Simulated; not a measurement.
Input file:

```yaml
crystal:
  periodic: [false, false, false]
  atoms:
    - {symbol: O, position_ang: [0.000000, -0.840051, 1.630592]}
    - {symbol: Ge, position_ang: [0.000000, 0.254500, 0.376244]}
    - {symbol: Si, position_ang: [0.000000, -0.242609, -1.929541]}
    - {symbol: H, position_ang: [0.000000, 1.753269, 0.767147]}
basis:
  gaussian: {orbitals: def2-TZVPP}
magnetization: {spin_polarized: false, initial_magnetization: 5}
correlation: {method: fci, electrons: all}
scf: {omitted_lower_state_checks: [cluster_reference]}
```

```sh
$ dft run in.yaml --threads 1 --pin off --events-out ev --progress --plain --max-ram 2393MiB
```

Problem. What does the program do with this input?

Solution. Out of memory. The input was made wrong on purpose (too large for memory), so the run isn't a sound calculation of what was asked.
```
these checks for a lower state are left out or cut short: cluster_reference
1625 factors; integrals over basis functions are off by at most 2.2e-7 eV
mean field evaluation 1: about -66378.9574 eV, gradient 2.9e1 eV
mean field evaluation 2: about -66378.9643 eV, gradient 2.9e1 eV
mean field evaluation 4: about -66383.4997 eV, gradient 5.5e0 eV
mean field evaluation 8: about -66384.2256 eV, gradient 6.7e-1 eV
mean field evaluation 16: about -66384.2553 eV, gradient 9.2e-6 eV
mean field evaluation 32: about -66384.2468 eV, gradient 1.7e0 eV
mean field evaluation 64: about -66384.0802 eV, gradient 1.5e-6 eV
mean field evaluation 96: about -66384.2553 eV, gradient 8.1e-3 eV
mean field -66384.25534355 eV, -2439.5763870110 hartree, gradient 9.2e-6 eV, S^2 8.750000; 10 other end points of the search recorded, 0 dependent functions left out
reference -66384.25534355 eV, -2439.5763870110 hartree; 30, 25 occupied and 105, 110 virtual orbitals, 1625 factors
Error: with its determinants' occupation strings, the run needs more than 1.7e10 GiB of memory, and 2.33 GiB are given
refused for memory
```

Cost: the calculation behind this (4 atoms in its input) lasted 38 s of wall time on one thread of Arm Neoverse V1. The host was shared, so the time is rough. The program was a development build.
